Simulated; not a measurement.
A geometry optimisation was started from the structure below. BCl3 (intended: SMILES ClB(Cl)Cl), bond B1-Cl4 stretched by 1.4 A.

```xyz
4

B      0.2083    -0.1933     0.2099
Cl     1.8508    -0.4659    -0.2056
Cl    -0.4425    -0.8660     1.6562
Cl    -1.6167     1.5251    -1.6605
```
Charge 0, spin multiplicity 1.

The numbers are results of PBE/def2-TZVP, restricted, not measurements.

After 9 energy evaluations the energy has fallen by 87.9 kcal/mol and the intended bonds are there. Against the start: Newly counted as bonds: B1–Cl4 (3.13 → 1.75 Å). The end point (D3h): minimum.

Final geometry:
```xyz
4

B      0.0000     0.0000     0.0000
Cl     1.6737    -0.2773    -0.4225
Cl    -0.6556    -0.6841     1.4693
Cl    -1.0182     0.9613    -1.0468
```

Bonds are judged by distance (1.2 times the sum of covalent radii, 1.32 for bridging hydrogen, 1.5 where pieces are held stiffly; atoms across a flat four-ring of two O, N, S or halogen bridges, and doubly bridged s-block atoms, are not joined).
